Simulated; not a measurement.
# SiS (SMILES [Si-]#[S+]) at RPA@PBE0/cc-pVTZ

Aim: the vertical ionisation energy of SiS at RPA@PBE0/cc-pVTZ, from 2 runs. 

Program for the calculation: unnamed code.

43 further runs of the same task are left out: 43 set aside as unsound or not needed.

### 1 The system as given

SiS: 2 atoms, total charge 0, spin state singlet. As SMILES, `[Si-]#[S+]`. Geometry: the measured bond length.

Bond lengths: Si1–S2 1.929 Å.

### 2 The energy at RPA@PBE0/cc-pVTZ

Input file molecule.yaml:

```yaml
crystal:
  periodic: [false, false, false]
  atoms:
    - {symbol: Si, position_ang: [0.000000, 0.000000, 0.000000]}
    - {symbol: S, position_ang: [0.000000, 0.000000, 1.929321]}
basis:
  gaussian: {orbitals: cc-pVTZ}
hamiltonian: {xc: {name: PBE0}}
correlation: {method: rpa, frozen_orbitals: {S: 5, Si: 5}}
accuracy: high
```

Run with:

```
$ dft run molecule.yaml --threads 1 --pin off --max-ram 3480MiB --events-out events.jsonl --progress --plain --runs-dir runs
```

The program printed:

```text
Warning: RAYON_NUM_THREADS=1 ignored (pool sized by the plan → 1); use --threads N
Functional definition: PBE0
  name "PBE0"
  parameter a = 0.25
  parameter kappa = 0.804
  parameter beta = 0.06672455060314922
  exchange = (1 - a)*pbe_x(kappa = kappa, mu = beta*pi^2/3) + a*exact_x
  correlation = pbe_c(beta = beta)
939 factors; integrals over basis functions are off by at most 3.3e-9 eV
mean field evaluation 1: about -18705.1854 eV, gradient 2.2e1 eV
mean field evaluation 2: about -18705.1866 eV, gradient 2.2e1 eV
mean field evaluation 4: about -18706.5885 eV, gradient 6.2e0 eV
mean field evaluation 8: about -18706.7217 eV, gradient 2.6e-1 eV
mean field evaluation 16: about -18706.7220 eV, gradient 3.6e-7 eV
mean field -18706.72196902 eV, -687.4593524899 hartree, gradient 5.4e-9 eV, S^2 0.000000; 0 other end points of the search recorded, 0 dependent functions left out
10 core orbitals not correlated: weight in the atoms' cores, before any rotation towards them, 1.000 or more for the frozen orbitals, at most 0.000 for the correlated occupied ones
reference -18680.49332601 eV, -686.4954676379 hartree; 5, 5 occupied and 53, 53 virtual orbitals, 939 factors
Total energy: -18691.31693656 eV, -686.8932279890 hartree
```

Run time: 3.6 s. Hardware: 1 thread of Arm Neoverse V1, shared host; peak memory 0.13 GiB.

### 3 The doublet cation

Input file job.yaml:

```yaml
crystal:
  periodic: [false, false, false]
  atoms:
    - {symbol: Si, position_ang: [0.000000, 0.000000, 0.000000]}
    - {symbol: S, position_ang: [0.000000, 0.000000, 1.929321]}
basis:
  gaussian:
    orbitals: cc-pVTZ
correlation:
  method: rpa
  frozen_orbitals: {S: 5, Si: 5}
hamiltonian:
  xc: {name: PBE0}
accuracy: high
total_charge: 1
magnetization:
  spin_polarized: true
  initial_magnetization: 1
```

Run with:

```
$ dft run job.yaml --threads 1 --pin off --max-ram 3480MiB --events-out events.jsonl --progress --plain --runs-dir runs
```

The program printed:

```text
Warning: RAYON_NUM_THREADS=1 ignored (pool sized by the plan → 1); use --threads N
[... 7 set-up lines as earlier in the session ...]
939 factors; integrals over basis functions are off by at most 3.3e-9 eV
mean field evaluation 1: about -18688.9414 eV, gradient 3.2e1 eV
mean field evaluation 2: about -18689.0794 eV, gradient 3.2e1 eV
mean field evaluation 4: about -18695.9329 eV, gradient 7.0e0 eV
mean field evaluation 8: about -18696.3161 eV, gradient 5.8e-1 eV
mean field evaluation 16: about -18696.3195 eV, gradient 3.2e-3 eV
mean field evaluation 32: about -18696.2911 eV, gradient 1.5e0 eV
mean field evaluation 64: about -18681.2121 eV, gradient 1.5e1 eV
mean field evaluation 96: about -18691.3446 eV, gradient 6.1e0 eV
mean field -18696.31947546 eV, -687.0770679026 hartree, gradient 4.9e-8 eV, S^2 0.759716; 6 other end points of the search recorded, 0 dependent functions left out
10 core orbitals not correlated: weight in the atoms' cores, before any rotation towards them, 1.000 or more for the frozen orbitals, at most 0.000 for the correlated occupied ones
reference -18670.75133823 eV, -686.1374561900 hartree; 5, 4 occupied and 53, 54 virtual orbitals, 939 factors
Total energy: -18680.84118294 eV, -686.5082511443 hartree
```

Run time: 19 s. Hardware: 1 thread of Arm Neoverse V1, shared host; peak memory 0.23 GiB.

### 4 What came out

At RPA@PBE0/cc-pVTZ, 10 core orbitals frozen:

| quantity | value |
| --- | --- |
| singlet SiS: total energy | -686.89323 Eh |
| singlet SiS: RPA correlation energy (valence) | -397.8 mEh |
| doublet cation: total energy | -686.50825 Eh |
| doublet cation: RPA correlation energy (valence) | -370.8 mEh |
| doublet cation: ⟨S²⟩ of the reference determinant | 0.760 |
| vertical ionisation energy (to the doublet cation) | 10.476 eV |

What this shows: Removing an electron at fixed nuclei costs 10.48 eV (242 kcal/mol).
